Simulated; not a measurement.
Wurtzite ZnSe (metastable phase), treated with PBE-D3(BJ) (PAW).

Numerical settings: plane-wave cutoff 520 eV, 12×12×6 k mesh (along the axes of the cell as run), Fermi–Dirac smearing 0.01 eV, scalar-relativistic PAW data made under PBE.

Shape and atoms are relaxed at each volume.

The direct gap at Γ against volume; x = 100 ln(V/22.630 Å³). One gap is withheld.

| V (Å³/atom) | x | gap (eV) |
|---|---|---|
| 21.725 | -4.08 | ? |
| 22.178 | -2.02 | 1.434 |
| 22.630 | 0.00 | 1.352 |
| 23.083 | 1.98 | 1.272 |
| 23.535 | 3.92 | 1.195 |

Q: Fit a straight line to the rows shown, give the volume deformation potential and predict the withheld gap.

A: Means of the 4 rows: x̄ = 0.970, ȳ = 1.3133 eV. Σ(x − x̄)(y − ȳ) = -0.7891 and Σ(x − x̄)² = 19.604, so the slope is -0.0403 eV per unit of x, and dE_g/d ln V = -4.0 eV. At x = -4.08: 1.3133 + (-0.0403) × (-4.08 − (0.970)) = 1.517 eV. The run gives 1.517 eV too, so the gap stays on the line at this rounding.

Spin–orbit coupling is not included.

Note: the bulk modulus comes from volumes at which shape and atoms were relaxed.
